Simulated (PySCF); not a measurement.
Molecule: `FC1CC1`, C3H5F.

Bonds (- single, = double, # triple, : aromatic): F1-C2 1.358 Å, C2-C3 1.486 Å, C3-C4 1.512 Å, C4-C2 1.487 Å. C2 carries H5; C3 carries H6, H7; C4 carries H8, H9. H7, H8 are cis to F1 on the ring; H6, H9 are trans to F1 on the ring.

Geometry PBE0-D3(BJ)/def2-SVP throughout; GIAO in PySCF 2.14, gas phase, one conformer, non-relativistic; equivalent atoms averaged; basis pcSseg-2.

Problem. How do the shifts δ (against CFCl3, TMS at the same level) depend on the functional? (ppm; last column core-seconds on shared hosts with different chips, so compare them loosely; the GGAs took longer than the global hybrids here, which isn't the general rule, and the cause wasn't traced)

Solution. 
| functional | kind | F1 | C2 | C3/C4 | H5 | H7/H8 | H6/H9 | core-s |
| --- | --- | --- | --- | --- | --- | --- | --- | --- |
| HF | Hartree–Fock | -196.5 | 60.5 | 3.9 | 4.10 | 0.82 | 0.42 | 5 |
| LDA | LDA | -259.7 | 76.4 | 7.3 | 4.57 | 0.72 | 0.44 | 12 |
| PBE | GGA | -251.2 | 74.1 | 7.3 | 4.47 | 0.69 | 0.44 | 16 |
| BLYP | GGA | -248.5 | 74.5 | 7.5 | 4.47 | 0.71 | 0.47 | 16 |
| BP86 | GGA | -252.1 | 74.0 | 7.5 | 4.45 | 0.70 | 0.44 | 16 |
| OPBE | GGA | -243.0 | 72.1 | 7.3 | 4.42 | 0.70 | 0.44 | 16 |
| KT2 | GGA | -257.5 | 70.9 | 5.9 | 4.49 | 0.67 | 0.41 | 16 |
| KT3 | GGA | -246.2 | 70.5 | 6.3 | 4.45 | 0.69 | 0.45 | 16 |
| B97-D | GGA | -243.8 | 72.5 | 7.1 | 4.44 | 0.71 | 0.45 | 15 |
| B3LYP | global hybrid | -235.1 | 71.7 | 6.9 | 4.37 | 0.75 | 0.46 | 11 |
| PBE0 | global hybrid | -233.9 | 70.7 | 6.6 | 4.34 | 0.74 | 0.43 | 11 |
| mPW1PW91 | global hybrid | -233.1 | 70.8 | 6.7 | 4.32 | 0.75 | 0.44 | 11 |
| WP04 | global hybrid | -227.3 | 74.0 | 8.1 | 4.24 | 0.87 | 0.54 | 13 |
| B97-2 | global hybrid | -231.7 | 70.2 | 6.7 | 4.33 | 0.75 | 0.44 | 10 |
| BHandHLYP | global hybrid | -218.5 | 67.6 | 5.8 | 4.26 | 0.80 | 0.45 | 10 |
| CAM-B3LYP | range-separated hybrid | -226.2 | 71.5 | 6.9 | 4.39 | 0.81 | 0.49 | 13 |
| wB97X-D | range-separated hybrid | -227.1 | 70.8 | 7.1 | 4.30 | 0.78 | 0.45 | 13 |
| LC-wPBE | range-separated hybrid | -216.4 | 72.1 | 7.8 | 4.35 | 0.85 | 0.51 | 18 |

Problem. Which nucleus moves most, in ppm?

Solution. F1 (fluorine on an sp3 carbon): from -259.7 ppm with LDA to -196.5 ppm with HF. The smallest spread is 0.12 ppm, at H6/H9. Proton shifts span only some 12 ppm, so a few tenths of a ppm matter as much there as several ppm in carbon.

Hardware for the timed runs behind this: one thread of Arm Neoverse V2 (where recorded). Some machines were shared with other jobs.
